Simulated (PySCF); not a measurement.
# One shape, several levels: C2H3FO (SMILES CC(=O)F)

Wanted: a comparison of 6 runs (B3LYP/aug-cc-pVDZ, M06-2X/aug-cc-pVDZ, SVWN5/aug-cc-pVDZ, TPSS/aug-cc-pVDZ, r2SCAN/aug-cc-pVDZ, revPBE/aug-cc-pVDZ) of C2H3FO. Input form: a Python script.

The results are computed with PySCF 2.14.0.

2 further runs of the same task are left out: 2 set aside as unsound or not needed. Runs told in other sessions of the task aren't counted.

## Step 1: The structure to begin with

The species is C2H3FO (7 atoms), meant as a singlet with charge 0. SMILES: `CC(=O)F`. The C1–H6 distance was set to 1.415 Å, away from the relaxed value.

Bond lengths: C1–C2 1.485 Å, C2–O3 1.178 Å, C2–F4 1.369 Å, C1–H5 1.085 Å, C1–H7 1.089 Å. Angles: C1–C2–O3 130.8°, C1–C2–F4 110.2°, O3–C2–F4 119.0°, C2–C1–H5 110.1°, C2–C1–H7 109.1°, H5–C1–H7 110.2°. A long bond or contact: C1–H6 1.415 Å.

## Step 2: A single-point energy at B3LYP/aug-cc-pVDZ (run 1)

calc.py reads:

```python
from pyscf import gto, dft

mol = gto.Mole()
mol.atom = [
    ('C', (0.277665, 0.249249, 0.532259)),
    ('C', (-0.906275, 0.200759, -0.362371)),
    ('O', (-2.053385, 0.098119, -0.116141)),
    ('F', (-0.514525, 0.301989, -1.670061)),
    ('H', (-0.030605, 0.124639, 1.565479)),
    ('H', (1.186800, -0.769790, 0.161010)),
    ('H', (0.781425, 1.206109, 0.403889)),
]
mol.spin = 0
mol.basis = 'aug-cc-pvdz'
mol.verbose = 4
mol.max_memory = 1860
mol.build()

mf = dft.RKS(mol)
mf.xc = 'b3lyp'
mf.conv_tol = 1e-10
mf.grids.level = 5
mf.kernel()
if not mf.converged:
    mf = mf.newton().run(mf.mo_coeff, mf.mo_occ)

energy = mf.e_tot
print('E = %.10f Eh' % energy)
```

Started as:

```console
$ OMP_NUM_THREADS=1 python calc.py
```

Log:

```text
PySCF version 2.14.0

[... 77 lines left out ...]
converged SCF energy = -253.096896400545
E = -253.0968964005 Eh
```

Wall time 27 s (1 thread of Arm Neoverse V1, shared host); peak memory 0.65 GiB.

## Step 3: A single-point energy at M06-2X/aug-cc-pVDZ (run 2)

calc.py reads:

```python
from pyscf import gto, dft

mol = gto.Mole()
mol.atom = '''
C    0.277665   0.249249   0.532259
C   -0.906275   0.200759  -0.362371
O   -2.053385   0.098119  -0.116141
F   -0.514525   0.301989  -1.670061
H   -0.030605   0.124639   1.565479
H    1.186800  -0.769790   0.161010
H    0.781425   1.206109   0.403889
'''
mol.basis = 'aug-cc-pvdz'
mol.charge = 0
mol.verbose = 3
mol.max_memory = 1860
mol.build()

myscf = dft.RKS(mol, xc='m06-2x')
myscf.grids.level = 5
myscf.conv_tol = 1e-10
myscf.kernel()
if not myscf.converged:
    myscf = myscf.newton().run(myscf.mo_coeff, myscf.mo_occ)

energy = myscf.e_tot
print('E(%s) = %.9f' % ('M06-2X', energy))
```

Started as:

```console
$ OMP_NUM_THREADS=1 python calc.py
```

Log:

```text
converged SCF energy = -252.997832826687
E(M06-2X) = -252.997832827
```

Wall time 57 s (1 thread of Arm Neoverse V1, shared host); peak memory 0.69 GiB.

Runs 3 to 4 aren't shown in full; the table further down has their settings and results.

## Step 4: The energy at r2SCAN/aug-cc-pVDZ (run 5)

job.py reads:

```python
from pyscf import gto, dft

mol = gto.M(
    atom='''
C        0.277665       0.249249       0.532259
C       -0.906275       0.200759      -0.362371
O       -2.053385       0.098119      -0.116141
F       -0.514525       0.301989      -1.670061
H       -0.030605       0.124639       1.565479
H        1.186800      -0.769790       0.161010
H        0.781425       1.206109       0.403889
''',
    basis='aug-cc-pvdz',
    verbose=3,
    max_memory=1860,
)

mf = dft.RKS(mol)
mf.xc = 'r2scan'
mf.conv_tol = 1e-10
mf.grids.level = 5
mf.kernel()
if not mf.converged:
    mf = mf.newton().run(mf.mo_coeff, mf.mo_occ)

e_final = mf.e_tot
print(f'total energy: {e_final:.8f} hartree')
```

Started as:

```console
$ OMP_NUM_THREADS=1 python job.py
```

Log:

```text
converged SCF energy = -252.972228730078
total energy: -252.97222873 hartree
```

Wall time 56 s (1 thread of Arm Neoverse V1, shared host); peak memory 0.69 GiB.

## Step 5: The energy at revPBE/aug-cc-pVDZ (run 6)

input.py reads:

```python
from pyscf import gto, dft

mol = gto.M(
    atom=[
    ('C', (0.277665, 0.249249, 0.532259)),
    ('C', (-0.906275, 0.200759, -0.362371)),
    ('O', (-2.053385, 0.098119, -0.116141)),
    ('F', (-0.514525, 0.301989, -1.670061)),
    ('H', (-0.030605, 0.124639, 1.565479)),
    ('H', (1.186800, -0.769790, 0.161010)),
    ('H', (0.781425, 1.206109, 0.403889)),
],
    verbose=3,
    max_memory=1860,
    spin=0,
    basis='aug-cc-pvdz',
)

myscf = dft.RKS(mol)
myscf.xc = 'revpbe'
myscf.conv_tol = 1e-10
myscf.grids.level = 5
myscf.kernel()
if not myscf.converged:
    myscf = myscf.newton().run(myscf.mo_coeff, myscf.mo_occ)

e_final = myscf.e_tot
print(f'total energy: {e_final:.8f} hartree')
```

Started as:

```console
$ OMP_NUM_THREADS=1 python input.py
```

Log:

```text
converged SCF energy = -253.025404958186
total energy: -253.02540496 hartree
```

It took 26 s on 1 thread of Arm Neoverse V1, shared host; peak memory 0.64 GiB.

## Step 6: Overview of the runs

```csv
run,level,energy (Eh),dipole moment (D),HOMO energy (eV),LUMO energy (eV),wall time
1,B3LYP/aug-cc-pVDZ,-253.096896,3.00,-8.84,-1.41,27 s
2,M06-2X/aug-cc-pVDZ,-252.997833,3.06,-10.70,-0.45,57 s
3,SVWN5/aug-cc-pVDZ,-251.206582,3.00,-7.55,-2.31,18 s
4,TPSS/aug-cc-pVDZ,-253.129316,2.86,-7.47,-1.96,61 s
5,r2SCAN/aug-cc-pVDZ,-252.972229,2.97,-7.73,-1.86,56 s
6,revPBE/aug-cc-pVDZ,-253.025405,2.83,-7.33,-2.06,26 s
```

## Step 7: Results

```
            quantity          value
 run 6: total energy  -253.02540 Eh
run 6: dipole moment         2.83 D
  run 6: HOMO energy       -7.33 eV
  run 6: LUMO energy       -2.06 eV
run 6: HOMO–LUMO gap        5.27 eV
```

**Reading.** The dipole moment (its size) runs from 2.83 D (revPBE/aug-cc-pVDZ) to 3.06 D (M06-2X/aug-cc-pVDZ). The HOMO–LUMO gap runs from 5.24 eV (SVWN5/aug-cc-pVDZ) to 10.25 eV (M06-2X/aug-cc-pVDZ). Totals of different functionals can't be ranked against each other. All runs together took 4.1 min, the longest 61 s.
